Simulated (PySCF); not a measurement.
Atom-mapped SMILES (the numbers label the heavy atoms): `[cH:1]1[cH:2][n:3][o:4][cH:5]1` (H(Xn): hydrogen on atom n).

GIAO PBE0/pcSseg-1 shifts (PySCF 2.14.0 with density-fitted response routines, gas phase, non-relativistic, equivalent atoms averaged), each against references optimised in the same way as the molecule (TMS, NH3, H2O).

On the GFN2-xTB geometry: C5 164.8, C2 152.8, C1 110.7, N3 423.9, O4 410.4, H(C5) 8.68, H(C2) 8.38, H(C1) 6.55 ppm.

What changes on the PBE0-D3(BJ)/def2-SVP geometry?

Results:


| atoms | δ (ppm) | change |
| --- | --- | --- |
| C5 | 162.5 | -2.3 |
| C2 | 152.6 | -0.2 |
| C1 | 107.9 | -2.8 |
| N3 | 422.8 | -1.1 |
| O4 | 414.2 | +3.8 |
| H(C5) | 8.44 | -0.24 |
| H(C2) | 8.17 | -0.21 |
| H(C1) | 6.41 | -0.14 |

Bonds between heavy atoms that differ most (equivalent bonds averaged): N3–O4 1.349 → 1.361 Å, C1–C2 1.414 → 1.422 Å, C2–N3 1.303 → 1.307 Å. Mean change of bonds to hydrogen: C–H +0.018 Å.

Timing: of two timed runs behind this (PBE0/pcSseg-1 NMR shielding; inputs of 8 atoms), the shorter took 4.9 s of wall time and the longer 5.8 s, on one thread (processor not recorded).
